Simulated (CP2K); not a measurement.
# C3H2FO (SMILES O=C/[C]=C/F) at MNDO

Aim: the energy difference between two shapes of C3H2FO at MNDO, from 2 runs. 

Program for the calculation: CP2K 2026.2.

3 further runs of the same task are left out: 3 that didn't finish.

**1. The molecule**

The species is C3H2FO (7 atoms), meant as a doublet with charge 0. SMILES: `O=C/[C]=C/F`. The shape is that of a GFN2-xTB optimisation. This is one conformer, not always the lowest.

Bond lengths: O1–C2 1.217 Å, C2–C3 1.387 Å, C3–C4 1.292 Å, C4–F5 1.341 Å, C2–H6 1.114 Å, C4–H7 1.091 Å. Angles: O1–C2–C3 128.6°, C2–C3–C4 160.6°, C3–C4–F5 124.3°, O1–C2–H6 120.2°, C3–C2–H6 111.2°, C3–C4–H7 125.0°, F5–C4–H7 110.8°.

**2. The energy at MNDO**

The input, molecule.xyz:

```xyz
7

O     -1.775160     0.290780     1.522390
C     -0.821780    -0.297880     1.046580
C     -0.164320    -0.054900    -0.150080
C      0.754570     0.304780    -0.984810
F      0.677940     0.133400    -2.312470
H     -0.367280    -1.158780     1.588840
H      1.696040     0.782590    -0.710460
```

The input, job.inp:

```
&FORCE_EVAL
 METHOD QS
 &DFT
  MULTIPLICITY 2
  LSD T
  &QS
   METHOD MNDO
   EPS_DEFAULT 1.0E-10
   &SE
    &COULOMB
     CUTOFF [angstrom] 50
     RC_RANGE [angstrom] 0
    &END COULOMB
    &EXCHANGE
     CUTOFF [angstrom] 50
     RC_RANGE [angstrom] 0
    &END EXCHANGE
   &END SE
  &END QS
  &POISSON
   PERIODIC NONE
   POISSON_SOLVER ANALYTIC
  &END POISSON
  &SCF
   SCF_GUESS ATOMIC
   EPS_SCF 1.0E-06
   MAX_SCF 30
   &OT
    MINIMIZER DIIS
    PRECONDITIONER FULL_ALL
   &END OT
   &OUTER_SCF
    EPS_SCF 1.0E-06
    MAX_SCF 10
   &END OUTER_SCF
  &END SCF
  &PRINT
   &MOMENTS
    PERIODIC F
    REFERENCE COM
    MAX_MOMENT 1
   &END MOMENTS
   &MO_CUBES
    NLUMO 3
    NHOMO -1
    WRITE_CUBE F
   &END MO_CUBES
   &HIRSHFELD OFF
   &END HIRSHFELD
  &END PRINT
 &END DFT
 &SUBSYS
  &CELL
   ABC 15.5 13.9 15.9
   PERIODIC NONE
  &END CELL
  &TOPOLOGY
   COORD_FILE_NAME molecule.xyz
   COORD_FILE_FORMAT XYZ
   &CENTER_COORDINATES
   &END CENTER_COORDINATES
  &END TOPOLOGY
 &END SUBSYS
&END FORCE_EVAL

&GLOBAL
 PROJECT_NAME job
 RUN_TYPE ENERGY
 PRINT_LEVEL MEDIUM
&END GLOBAL
```

Launch:

```console
$ OMP_NUM_THREADS=1 cp2k.psmp -i job.inp > job.out 2>&1
```

The program printed:

```text
CP2K| version string:                                       CP2K version 2026.2
[...]
 GLOBAL| Method name                                                        CP2K
[...]
 GLOBAL| Run type                                                         ENERGY
[...]
                             - Atoms:                                          7
[...]
                             - Spherical basis functions:                     22
[...]
 Number of electrons:                                                         14
[...]
     1 OT DIIS     0.15E+00    0.0     0.24298631       -38.1061723901 -3.81E+01
[...]
    28 OT DIIS     0.15E+00    0.0     0.00000060       -44.5050161580 -1.28E-09
  *** SCF run converged in    28 steps ***
  Core-core repulsion energy [eV]:                           1751.23300328539381
  Core Hamiltonian energy [eV]:                             -1977.60034718335601
  Two-electron integral energy [eV]:                        -1969.35146863899877
  Electronic energy [eV]:                                   -2962.27608150285550
  Total energy [eV]:                                        -1211.04307821746170
  Atomic reference energy [eV]:                              1210.01871366310615
  Heat of formation [kcal/mol]:                               -23.62240967461374
[...]
 SE_DIPOLE| Moment [Debye]         -2.31506931       0.49777544      -0.65776829
 SE_DIPOLE| Derivative [a.u.]       0.00000000       0.00000000       0.00000000
 *** WARNING in qs_scf_post_se.F:140 :: Printing of MO cube files not ***
 *** implemented for Semi-Empirical method.                           ***
 ENERGY| Total FORCE_EVAL ( QS ) energy [hartree]            -44.505016157995712
[...]
```

It took 0.84 s on 1 thread of Arm Neoverse V2, shared host.

**3. The distorted shape, same level**

The input, molecule.xyz:

```xyz
7

O     -1.777845     0.285250     1.505492
C     -0.829484    -0.343075     1.101463
C     -0.164975    -0.064623    -0.165905
C      0.770455     0.332510    -0.990907
F      0.674377     0.168711    -2.319141
H     -0.352178    -1.157612     1.597467
H      1.699809     0.786524    -0.718506
```

The input, qs.inp:

```
&GLOBAL
   PROJECT qs
   RUN_TYPE ENERGY
   PRINT_LEVEL MEDIUM
&END

&FORCE_EVAL
   METHOD QS
   &DFT
      MULTIPLICITY 2
      SPIN_POLARIZED T
      ! Quickstep
      &QS
         METHOD MNDO
         EPS_DEFAULT 1.0E-10
         &SE
            &COULOMB
               CUTOFF [angstrom] 50
               RC_RANGE [angstrom] 0
            &END
            &EXCHANGE
               CUTOFF [angstrom] 50
               RC_RANGE [angstrom] 0
            &END
         &END
      &END
      ! isolated system
      &POISSON
         PERIODIC NONE
         POISSON_SOLVER ANALYTIC
      &END
      &SCF
         SCF_GUESS ATOMIC
         EPS_SCF 1.0E-06
         MAX_SCF 30
         &OT
            MINIMIZER DIIS
            PRECONDITIONER FULL_ALL
         &END
         &OUTER_SCF
            EPS_SCF 1.0E-06
            MAX_SCF 10
         &END
      &END
      ! extra output
      &PRINT
         &MOMENTS
            PERIODIC F
            REFERENCE COM
            MAX_MOMENT 1
         &END
         &MO_CUBES
            NLUMO 3
            NHOMO -1
            WRITE_CUBE F
         &END
         &HIRSHFELD OFF
         &END
      &END
   &END
   ! atoms, cell and kinds
   &SUBSYS
      &CELL
         ABC 15.5 13.9 15.9
         PERIODIC NONE
      &END
      &TOPOLOGY
         COORD_FILE_NAME molecule.xyz
         COORD_FILE_FORMAT XYZ
         &CENTER_COORDINATES
         &END
      &END
   &END
&END
```

Launch:

```console
$ OMP_NUM_THREADS=1 cp2k.psmp -i qs.inp > qs.out 2>&1
```

The program printed:

```text
CP2K| version string:                                       CP2K version 2026.2
[...]
 GLOBAL| Method name                                                        CP2K
[...]
 GLOBAL| Run type                                                         ENERGY
[...]
                             - Atoms:                                          7
[...]
                             - Spherical basis functions:                     22
[...]
 Number of electrons:                                                         14
[...]
     1 OT DIIS     0.15E+00    0.0     0.24439775       -38.1186462711 -3.81E+01
[...]
     9 OT DIIS     0.15E+00    0.0     0.00000065       -44.5048681745 -1.63E-09
  *** SCF run converged in     9 steps ***
  Core-core repulsion energy [eV]:                           1744.12115793185808
  Core Hamiltonian energy [eV]:                             -1978.09019381602934
  Two-electron integral energy [eV]:                        -1954.14003099750198
  Electronic energy [eV]:                                   -2955.16020931478033
  Total energy [eV]:                                        -1211.03905138292203
  Atomic reference energy [eV]:                              1210.01871366310615
  Heat of formation [kcal/mol]:                               -23.52954865674748
[...]
 SE_DIPOLE| Moment [Debye]         -2.24289550       0.71720686      -1.13405458
 SE_DIPOLE| Derivative [a.u.]       0.00000000       0.00000000       0.00000000
 *** WARNING in qs_scf_post_se.F:140 :: Printing of MO cube files not ***
 *** implemented for Semi-Empirical method.                           ***
 ENERGY| Total FORCE_EVAL ( QS ) energy [hartree]            -44.504868174542878
[...]
```

Wall time 0.96 s (1 thread of Arm Neoverse V2, shared host).

**4. Summary of results**

Level: MNDO.

| quantity | value |
| --- | --- |
| first shape: total energy | -44.50502 Eh |
| first shape: dipole moment | 2.46 D |
| first shape: heat of formation | -23.6 kcal/mol |
| distorted shape: total energy | -44.50487 Eh |
| distorted shape: dipole moment | 2.61 D |
| distorted shape: heat of formation | -23.5 kcal/mol |
| energy change with the atoms displaced | 0.004 eV |

With the atoms displaced the energy rises by 0.00 eV (0.4 kJ/mol). The first shape isn't relaxed at this level, so the change isn't measured from a minimum.
